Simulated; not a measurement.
# How the elastic constant C44 of 1T (CdI2-type) ZrS₂ moves with the method

No measured value is used here.

Q: Put these levels in order of the elastic constant C44 that they give for 1T (CdI2-type) ZrS₂, smallest first: PBE, PBE-D4, PBEsol.

A: PBE (0.43 GPa), PBEsol (6.45 GPa), PBE-D4 (9.44 GPa)

Unless a cell is named, each level is at its own relaxed cell (PBE 26.54, PBEsol 22.36, PBE-D4 22.36 Å³/atom).

PBEsol, PBE: the cell comes from a level without a dispersion term, which matters for the spacing of layers, chains or molecules. PBE-D4: the dispersion coefficients are held fixed in the derivatives. Each level is taken at its own relaxed cell. The program's density-functional and Hartree–Fock values are scalar-relativistic unless marked +SOC, with PAW data made under PBE.
